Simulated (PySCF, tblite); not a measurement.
Isomers of [C4H8P]+ (charge +1), one GFN2-xTB conformer each. Single-point energies are computed at PBE0/pcSseg-1 (PySCF, gas phase, no added dispersion term), electronic only.

```json
{"SMILES": "C#CC[PH2+]C", "GFN2-xTB relative energy (kcal/mol)": "28.5"}
{"SMILES": "CC[PH+]1C=C1", "GFN2-xTB relative energy (kcal/mol)": "50.1"}
{"SMILES": "CCC1=C[PH2+]1", "GFN2-xTB relative energy (kcal/mol)": "45.8"}
{"SMILES": "C1=CC[PH2+]C1", "GFN2-xTB relative energy (kcal/mol)": "0.0"}
```

Conformers: `[CH:1]#[C:2][CH2:3][PH2+:4][CH3:5]` (charge +1) with C2–C3–P4–C5 59°; `[CH3:1][CH2:2][PH+:3]1[CH:4]=[CH:5]1` (charge +1) with C1–C2–P3–C4 -26°; `[CH3:1][CH2:2][C:3]1=[CH:4][PH2+:5]1` (charge +1) with C1–C2–C3–C4 -128°.

**Question.** What does PBE0/pcSseg-1 give for the same structures?

**Answer.** 
| SMILES | PBE0/pcSseg-1 E (Eh) | PBE0/pcSseg-1 (kcal/mol) | GFN2-xTB (kcal/mol) | point group |
| --- | --- | --- | --- | --- |
| C1=CC[PH2+]C1 | -497.95404 | 0.0 | 0.0 | C2v |
| C#CC[PH2+]C | -497.89986 | 34.0 | 28.5 | C1 |
| CC[PH+]1C=C1 | -497.89845 | 34.9 | 50.1 | Cs |
| CCC1=C[PH2+]1 | -497.88986 | 40.3 | 45.8 | C1 |

Both levels put the same isomer lowest; measured from each level's own lowest isomer, the values differ by up to 15.2 kcal/mol (CC[PH+]1C=C1: 50.1 against 34.9). As drawn, the highest has a three-membered ring, which the lowest lacks. Neighbours under 5.0 kcal/mol apart (C#CC[PH2+]C and CC[PH+]1C=C1) can change places with a better method, another conformer or zero-point energy.

**Question.** Which frontier levels and rotational constants go with these structures?

**Answer.** 
```csv
SMILES,"HOMO (eV, PBE0/pcSseg-1)",LUMO (eV),"A, B, C (MHz)"
C1=CC[PH2+]C1,-12.29,-5.01,"6266, 4559, 2803"
C#CC[PH2+]C,-12.44,-4.69,"7074, 2472, 2034"
CC[PH+]1C=C1,-14.25,-6.14,"7305, 3031, 2540"
CCC1=C[PH2+]1,-13.85,-6.29,"8200, 2535, 2116"
```

**Question.** What happens when harmonic zero-point energies from GFN2-xTB frequencies are added?

**Answer.** 
| SMILES | ZPE (kcal/mol) | electronic (kcal/mol) | with ZPE (kcal/mol) |
| --- | --- | --- | --- |
| C1=CC[PH2+]C1 | 65.1 | 0.0 | 0.0 |
| C#CC[PH2+]C | 62.7 | 34.0 | 31.6 |
| CC[PH+]1C=C1 | 64.3 | 34.9 | 34.1 |
| CCC1=C[PH2+]1 | 63.4 | 40.3 | 38.6 |

The zero-point energies span 2.4 kcal/mol. The order is unchanged.

Wall time of the runs with 13 atoms in the input, where recorded: PBE0/pcSseg-1 NMR shielding in PySCF (4 runs), 11 to 48 s each. They ran on one thread of Arm Neoverse V1 or Arm Neoverse V2 (where recorded). The times give a sense of scale. Some hosts were shared with other jobs.
